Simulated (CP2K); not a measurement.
# C2H2F2 (SMILES F/C=C/F) at 6 levels

Aim: a comparison of 6 runs (HF/STO-3G, HF/3-21G, HF/def2-SVP, B3LYP/6-31G*, B2PLYP/def2-SVP, CAM-B3LYP/6-31G**) of C2H2F2. 

The calculation is run with CP2K 2026.2.

**1. The structure to begin with**

C2H2F2 has 6 atoms, charge 0, and is taken as a singlet. As SMILES, `F/C=C/F`. The coordinates come from a GFN2-xTB relaxation.

Bond lengths: F1–C2 1.335 Å, C2–C3 1.320 Å, C3–F4 1.335 Å, C2–H5 1.079 Å, C3–H6 1.079 Å. Angles: F1–C2–C3 120.7°, C2–C3–F4 120.6°, F1–C2–H5 113.7°, C3–C2–H5 125.7°, C2–C3–H6 125.8°, F4–C3–H6 113.7°.

**2. Energy and gradient at HF/STO-3G (run 1)**

Input file job.inp:

```
&global
  project_name job
  run_type ENERGY_FORCE
  print_level MEDIUM
&end global

&force_eval
  method QUICKSTEP
  &dft
    basis_set_file_name ./sto_3g.basis
    potential_file_name POTENTIAL
    &qs
      method GAPW
      eps_default 1.0E-10
    &end qs
    &mgrid
      cutoff 280
      rel_cutoff 50
      ngrids 4
    &end mgrid
    &poisson
      periodic NONE
      poisson_solver MULTIPOLE
    &end poisson
    &scf
      scf_guess ATOMIC
      eps_scf 1.0E-07
      max_scf 80
      added_mos 5
      &diagonalization
        algorithm STANDARD
      &end diagonalization
      &mixing
        method DIRECT_P_MIXING
        alpha 0.4
      &end mixing
    &end scf
    &xc
      &xc_functional NONE
      &end xc_functional
      &hf
        fraction 1
        &screening
          eps_schwarz 1.0E-10
        &end screening
        &memory
          max_memory 1050
        &end memory
      &end hf
    &end xc
    &print
      &moments
        periodic F
        reference COM
        max_moment 1
      &end moments
      &mo ON
        energies T
        occupation_numbers T
        ndigits 6
        &each
          qs_scf 0
        &end each
        add_last NUMERIC
      &end mo
      &lowdin ON
      &end lowdin
      &hirshfeld OFF
      &end hirshfeld
    &end print
  &end dft
  &subsys
    &cell
      abc 9 7.2 9.9
      periodic NONE
    &end cell
    &coord
      F      3.482015     3.584575     3.508060
      C      4.559905     3.629845     4.294530
      C      4.438275     3.569835     5.607430
      F      5.517985     3.615535     6.391940
      H      5.489075     3.717025     3.752050
      H      3.510375     3.482975     6.151870
    &end coord
    &kind F
      basis_set STO-3G
      potential ALL
      lebedev_grid 194
      radial_grid 100
    &end kind
    &kind C
      basis_set STO-3G
      potential ALL
      lebedev_grid 194
      radial_grid 100
    &end kind
    &kind H
      basis_set STO-3G
      potential ALL
      lebedev_grid 194
      radial_grid 100
    &end kind
  &end subsys
  &print
    &forces ON
    &end forces
  &end print
&end force_eval
```

Launch:

```bash
$ OMP_NUM_THREADS=1 cp2k.psmp -i job.inp > job.out 2>&1
```

What it wrote:

```text
CP2K| version string:                                       CP2K version 2026.2
[...]
 GLOBAL| Method name                                                        CP2K
[...]
 GLOBAL| Run type                                                   ENERGY_FORCE
[...]
 DFT| Spin restricted Kohn-Sham (RKS) calculation                            RKS
 DFT| Multiplicity                                                             1
[...]
 DFT| Charge                                                                   0
[...]
 QS| Method:                                                                GAPW
[...]
 QS| Density cutoff [a.u.]:                                                140.0
[...]
 QS| Relative density cutoff [a.u.]:                                        25.0
[...]
                             - Atoms:                                          6
[...]
                             - Spherical basis functions:                     22
[...]
 Number of electrons:                                                         32
[...]
     1 P_Mix/Diag. 0.40E+00    0.4     1.22978308      -271.8293943400 -2.72E+02
[...]
    16 DIIS/Diag.  0.12E-07    0.1     9.8343E-09      -271.9840573508  1.71E-13
  *** SCF run converged in    16 steps ***
[...]
  Overlap energy of the core charge distribution:               0.00000852350145
  Self energy of the core charge distribution:               -270.17322052543756
  Core Hamiltonian energy:                                    -20.26751845677028
  Hartree energy:                                              71.45085581208274
  Exchange-correlation energy:                                  0.00000000000000
  Hartree-Fock Exchange energy:                               -31.53581962436353
[...]
 ENERGY| Total FORCE_EVAL ( QS ) energy [hartree]           -271.984057350830994
[...]
```

Run time: 4.2 s. Hardware: 1 thread of Arm Neoverse V1, shared host; peak memory 0.38 GiB.

**3. Energy and forces at HF/3-21G (run 2)**

Input file molecule.xyz:

```xyz
6

F     -1.017590    -0.015390    -1.442920
C      0.060300     0.029880    -0.656450
C     -0.061330    -0.030130     0.656450
F      1.018380     0.015570     1.440960
H      0.989470     0.117060    -1.198930
H     -0.989230    -0.116990     1.200890
```

Input file mol.inp:

```
&GLOBAL
 PROJECT mol
 RUN_TYPE ENERGY_FORCE
 PRINT_LEVEL MEDIUM
&END GLOBAL

&FORCE_EVAL
 METHOD QS
 &DFT
  BASIS_SET_FILE_NAME ./3_21g.basis
  POTENTIAL_FILE_NAME POTENTIAL
  ! Quickstep
  &QS
   METHOD GAPW
   EPS_DEFAULT 1.0E-10
  &END QS
  &MGRID
   CUTOFF 280
   REL_CUTOFF 50
   NGRIDS 4
  &END MGRID
  &POISSON
   PERIODIC NONE
   POISSON_SOLVER MULTIPOLE
  &END POISSON
  &SCF
   SCF_GUESS ATOMIC
   EPS_SCF 1.0E-07
   MAX_SCF 80
   ADDED_MOS 10
   &DIAGONALIZATION
    ALGORITHM STANDARD
   &END DIAGONALIZATION
   &MIXING
    METHOD DIRECT_P_MIXING
    ALPHA 0.4
   &END MIXING
  &END SCF
  &XC
   &XC_FUNCTIONAL NONE
   &END XC_FUNCTIONAL
   &HF
    FRACTION 1
    &SCREENING
     EPS_SCHWARZ 1.0E-10
    &END SCREENING
    &MEMORY
     MAX_MEMORY 1050
    &END MEMORY
   &END HF
  &END XC
  &PRINT
   &MOMENTS
    PERIODIC F
    REFERENCE COM
    MAX_MOMENT 1
   &END MOMENTS
   &MO ON
    ENERGIES T
    OCCUPATION_NUMBERS T
    NDIGITS 6
    &EACH
     QS_SCF 0
    &END EACH
    ADD_LAST NUMERIC
   &END MO
   &LOWDIN ON
   &END LOWDIN
   &HIRSHFELD OFF
   &END HIRSHFELD
   &MO_MOLDEN ON
    NDIGITS 8
   &END MO_MOLDEN
  &END PRINT
 &END DFT
 ! atoms, cell and kinds
 &SUBSYS
  &CELL
   ABC 9 7.2 9.9
   PERIODIC NONE
  &END CELL
  &TOPOLOGY
   COORD_FILE_NAME molecule.xyz
   COORD_FILE_FORMAT XYZ
   &CENTER_COORDINATES
   &END CENTER_COORDINATES
  &END TOPOLOGY
  &KIND F
   BASIS_SET 3-21G
   POTENTIAL ALL
   LEBEDEV_GRID 194
   RADIAL_GRID 100
  &END KIND
  &KIND C
   BASIS_SET 3-21G
   POTENTIAL ALL
   LEBEDEV_GRID 194
   RADIAL_GRID 100
  &END KIND
  &KIND H
   BASIS_SET 3-21G
   POTENTIAL ALL
   LEBEDEV_GRID 194
   RADIAL_GRID 100
  &END KIND
 &END SUBSYS
 &PRINT
  &FORCES ON
  &END FORCES
 &END PRINT
&END FORCE_EVAL
```

Launch:

```bash
$ OMP_NUM_THREADS=1 cp2k.psmp -i mol.inp > mol.out 2>&1
```

What it wrote:

```text
CP2K| version string:                                       CP2K version 2026.2
[...]
 GLOBAL| Method name                                                        CP2K
[...]
 GLOBAL| Run type                                                   ENERGY_FORCE
[...]
 DFT| Spin restricted Kohn-Sham (RKS) calculation                            RKS
 DFT| Multiplicity                                                             1
[...]
 DFT| Charge                                                                   0
[...]
 QS| Method:                                                                GAPW
[...]
 QS| Density cutoff [a.u.]:                                                140.0
[...]
 QS| Relative density cutoff [a.u.]:                                        25.0
[...]
                             - Atoms:                                          6
[...]
                             - Spherical basis functions:                     40
[...]
 Number of electrons:                                                         32
[...]
     1 P_Mix/Diag. 0.40E+00    0.4     0.56349347      -275.0948366043 -2.75E+02
[...]
    15 DIIS/Diag.  0.86E-07    0.2     0.00000003      -274.2282650928 -1.71E-13
  *** SCF run converged in    15 steps ***
[...]
  Overlap energy of the core charge distribution:               0.00000852350145
  Self energy of the core charge distribution:               -270.17322052543756
  Core Hamiltonian energy:                                    -21.96570816482911
  Hartree energy:                                              72.36109909549499
  Exchange-correlation energy:                                  0.00000000000000
  Hartree-Fock Exchange energy:                               -31.14421183529712
[...]
 ENERGY| Total FORCE_EVAL ( QS ) energy [hartree]           -274.228265092786444
[...]
```

Wall time 3.9 s (1 thread of Arm Neoverse V1, shared host); peak memory 0.39 GiB.

Runs 3 to 4 aren't shown in full; the table further down has their settings and results.

**4. The energy at B2PLYP/def2-SVP (run 5)**

Input file job.inp:

```
&FORCE_EVAL
  METHOD Quickstep
  &DFT
    BASIS_SET_FILE_NAME ./def2_svp.basis
    POTENTIAL_FILE_NAME POTENTIAL
    &QS
      METHOD GAPW
      EPS_DEFAULT 1.0E-10
    &END
    &MGRID
      CUTOFF 280
      REL_CUTOFF 50
      NGRIDS 4
    &END
    &POISSON
      PERIODIC NONE
      POISSON_SOLVER MULTIPOLE
    &END
    &SCF
      SCF_GUESS ATOMIC
      EPS_SCF 1.0E-07
      MAX_SCF 100
      ADDED_MOS 10
      &DIAGONALIZATION
        ALGORITHM STANDARD
      &END
      &MIXING
        METHOD DIRECT_P_MIXING
        ALPHA 0.4
      &END
    &END
    &XC
      &XC_FUNCTIONAL
        &GGA_X_B88
          SCALE 0.47
        &END
        &GGA_C_LYP
          SCALE 0.73
        &END
      &END
      &HF
        FRACTION 0.53
        &SCREENING
          EPS_SCHWARZ 1.0E-10
        &END
        &MEMORY
          MAX_MEMORY 1050
        &END
      &END
      &WF_CORRELATION
        &MP2
          METHOD DIRECT_CANONICAL
        &END
        SCALE_S 0.27
        SCALE_T 0.27
        MEMORY 900
      &END
    &END
    &PRINT
      &MOMENTS
        PERIODIC F
        REFERENCE COM
        MAX_MOMENT 1
      &END
      &MO ON
        ENERGIES T
        OCCUPATION_NUMBERS T
        NDIGITS 6
        &EACH
          QS_SCF 0
        &END
        ADD_LAST NUMERIC
      &END
      &LOWDIN ON
      &END
      &HIRSHFELD OFF
      &END
    &END
  &END
  &SUBSYS
    &CELL
      ABC 9 7.2 9.9
      PERIODIC NONE
    &END
    &COORD
      F      3.482015     3.584575     3.508060
      C      4.559905     3.629845     4.294530
      C      4.438275     3.569835     5.607430
      F      5.517985     3.615535     6.391940
      H      5.489075     3.717025     3.752050
      H      3.510375     3.482975     6.151870
    &END
    &KIND F
      BASIS_SET def2-SVP
      POTENTIAL ALL
      LEBEDEV_GRID 194
      RADIAL_GRID 100
    &END
    &KIND C
      BASIS_SET def2-SVP
      POTENTIAL ALL
      LEBEDEV_GRID 194
      RADIAL_GRID 100
    &END
    &KIND H
      BASIS_SET def2-SVP
      POTENTIAL ALL
      LEBEDEV_GRID 194
      RADIAL_GRID 100
    &END
  &END
&END
&GLOBAL
  PROJECT_NAME job
  RUN_TYPE ENERGY
  PRINT_LEVEL MEDIUM
&END
```

Launch:

```bash
$ OMP_NUM_THREADS=1 cp2k.psmp -i job.inp -o job.out
```

What it wrote:

```text
CP2K| version string:                                       CP2K version 2026.2
[...]
 GLOBAL| Method name                                                        CP2K
[...]
 GLOBAL| Run type                                                         ENERGY
[...]
 DFT| Spin restricted Kohn-Sham (RKS) calculation                            RKS
 DFT| Multiplicity                                                             1
[...]
 DFT| Charge                                                                   0
[...]
 FUNCTIONAL| GGA_X_B88:
[...]
 FUNCTIONAL| GGA_C_LYP:
[...]
 QS| Method:                                                                GAPW
[...]
 QS| Density cutoff [a.u.]:                                                140.0
[...]
 QS| Relative density cutoff [a.u.]:                                        25.0
[...]
                             - Atoms:                                          6
[...]
                             - Spherical basis functions:                     66
[...]
 Number of electrons:                                                         32
[...]
     1 P_Mix/Diag. 0.40E+00    1.9     0.38957585      -277.1550904732 -2.77E+02
[...]
    14 DIIS/Diag.  0.65E-07    0.6     0.00000004      -276.3982896097 -1.48E-12
  *** SCF run converged in    14 steps ***
[...]
  Overlap energy of the core charge distribution:               0.00000852350145
  Self energy of the core charge distribution:               -270.17322052543756
  Core Hamiltonian energy:                                    -22.80644477489551
  Hartree energy:                                              64.14679522431476
  Exchange-correlation energy:                                 -5.56109455207532
  Hartree-Fock Exchange energy:                               -16.51995346315794
[...]
 ENERGY| Total FORCE_EVAL ( QS ) energy [hartree]           -276.604787611804227
[...]
```

It took 12 s on 1 thread of Arm Neoverse V1, shared host; peak memory 0.43 GiB.

**5. Energy and forces at CAM-B3LYP/6-31G(d,p) (spherical functions) (run 6)**

mol.inp: that of step 3 with these lines changed.

```diff
@@ -1,7 +1 @@
-&GLOBAL
- PROJECT mol
- RUN_TYPE ENERGY_FORCE
- PRINT_LEVEL MEDIUM
-&END GLOBAL
-
 &FORCE_EVAL
@@ -9,5 +3,6 @@
  &DFT
-  BASIS_SET_FILE_NAME ./3_21g.basis
+  BASIS_SET_FILE_NAME ./6_31gss.basis
   POTENTIAL_FILE_NAME POTENTIAL
-  ! Quickstep
+  CHARGE 0
+  MULTIPLICITY 1
   &QS
@@ -39,9 +34,18 @@
   &XC
-   &XC_FUNCTIONAL NONE
+   &XC_FUNCTIONAL
+    &HYB_GGA_XC_CAM_B3LYP
+    &END HYB_GGA_XC_CAM_B3LYP
    &END XC_FUNCTIONAL
    &HF
-    FRACTION 1
+    FRACTION 1.0
     &SCREENING
      EPS_SCHWARZ 1.0E-10
+     SCREEN_ON_INITIAL_P F
     &END SCREENING
+    &INTERACTION_POTENTIAL
+     POTENTIAL_TYPE MIX_CL
+     SCALE_COULOMB 0.19
+     SCALE_LONGRANGE 0.46
+     OMEGA 0.33
+    &END INTERACTION_POTENTIAL
     &MEMORY
@@ -75,16 +79,18 @@
  &END DFT
- ! atoms, cell and kinds
  &SUBSYS
   &CELL
-   ABC 9 7.2 9.9
+   ABC [angstrom] 9 7.2 9.9
    PERIODIC NONE
   &END CELL
-  &TOPOLOGY
-   COORD_FILE_NAME molecule.xyz
-   COORD_FILE_FORMAT XYZ
-   &CENTER_COORDINATES
-   &END CENTER_COORDINATES
-  &END TOPOLOGY
+  &COORD
+   SCALED T
+   F    0.38689056   0.49785764   0.35434949
+   C    0.50665611   0.50414514   0.43379091
+   C    0.49314167   0.49581042   0.56640707
+   F    0.61310944   0.50215764   0.64565051
+   H    0.60989722   0.51625347   0.37899495
+   H    0.39004167   0.48374653   0.62140101
+  &END COORD
   &KIND F
-   BASIS_SET 3-21G
+   BASIS_SET 6-31Gss
    POTENTIAL ALL
@@ -94,3 +100,3 @@
   &KIND C
-   BASIS_SET 3-21G
+   BASIS_SET 6-31Gss
    POTENTIAL ALL
@@ -100,3 +106,3 @@
   &KIND H
-   BASIS_SET 3-21G
+   BASIS_SET 6-31Gss
    POTENTIAL ALL
@@ -111 +117,6 @@
 &END FORCE_EVAL
+&GLOBAL
+ PROJECT_NAME mol
+ RUN_TYPE ENERGY_FORCE
+ PRINT_LEVEL MEDIUM
+&END GLOBAL
```

Launch:

```bash
$ OMP_NUM_THREADS=1 cp2k.psmp -i mol.inp -o mol.out
```

What it wrote:

```text
CP2K| version string:                                       CP2K version 2026.2
[...]
 GLOBAL| Method name                                                        CP2K
[...]
 GLOBAL| Run type                                                   ENERGY_FORCE
[...]
 DFT| Spin restricted Kohn-Sham (RKS) calculation                            RKS
 DFT| Multiplicity                                                             1
[...]
 DFT| Charge                                                                   0
[...]
 FUNCTIONAL| HYB_GGA_XC_CAM_B3LYP:
[...]
 QS| Method:                                                                GAPW
[...]
 QS| Density cutoff [a.u.]:                                                140.0
[...]
 QS| Relative density cutoff [a.u.]:                                        25.0
[...]
                             - Atoms:                                          6
[...]
                             - Spherical basis functions:                     66
[...]
 Number of electrons:                                                         32
[...]
     1 P_Mix/Diag. 0.40E+00    2.4     0.47889903      -277.6497761801 -2.78E+02
[...]
    14 DIIS/Diag.  0.38E-07    1.0     0.00000002      -276.9487375513 -3.98E-13
  *** SCF run converged in    14 steps ***
[...]
  Overlap energy of the core charge distribution:               0.00000852350423
  Self energy of the core charge distribution:               -270.17322052543756
  Core Hamiltonian energy:                                    -22.89104858611666
  Hartree energy:                                              64.18840389858555
  Exchange-correlation energy:                                 -7.73720301792358
  Hartree-Fock Exchange energy:                                -8.48896617762592
[...]
 ENERGY| Total FORCE_EVAL ( QS ) energy [hartree]           -276.948737551284353
[...]
```

Run time: 22 s. Hardware: 1 thread of Arm Neoverse V1, shared host; peak memory 0.44 GiB.

**6. The series**

| run | level | properties | added orbitals | energy (Eh) | dipole moment (D) | HOMO energy (eV) | LUMO energy (eV) | wall time |
| --- | --- | --- | --- | --- | --- | --- | --- | --- |
| 1 | HF/STO-3G | (lowdin) | 5 | -271.984057 | 0.00 | -7.87 | 8.45 | 4.2 s |
| 2 | HF/3-21G | (lowdin, molden) | 10 | -274.228265 | 0.00 | -10.47 | 4.83 | 3.9 s |
| 3 | HF/def2-SVP | (lowdin) | 5 | -275.505847 | 0.00 | -10.59 | 4.59 | 8.4 s |
| 4 | B3LYP/6-31G* (spherical functions) | (lowdin, molden) | 5 | -277.036310 | 0.00 | -6.84 | 0.69 | 19 s |
| 5 | B2PLYP/def2-SVP | (lowdin) | 10 | -276.604788 | 0.00 | -8.62 | 2.05 | 12 s |
| 6 | CAM-B3LYP/6-31G** (spherical functions) | (lowdin, molden) | 10 | -276.948738 | 0.00 | -8.49 | 2.14 | 22 s |

**7. Summary of results**

| quantity | value |
| --- | --- |
| run 6: total energy | -276.94874 Eh |
| run 6: dipole moment | 0.00 D |
| run 6: HOMO energy | -8.49 eV |
| run 6: LUMO energy | 2.14 eV |
| run 6: HOMO–LUMO gap | 10.63 eV |
| run 6: largest force on an atom | 0.317 eV/Å |

**Reading.** The HOMO–LUMO gap runs from 7.53 eV (B3LYP/6-31G*) to 16.31 eV (HF/STO-3G). The two ends differ in method and basis. Totals of different functionals can't be ranked against each other. In run 1 the basis is minimal, so the values are rough. All runs together took 70 s, the longest 22 s.
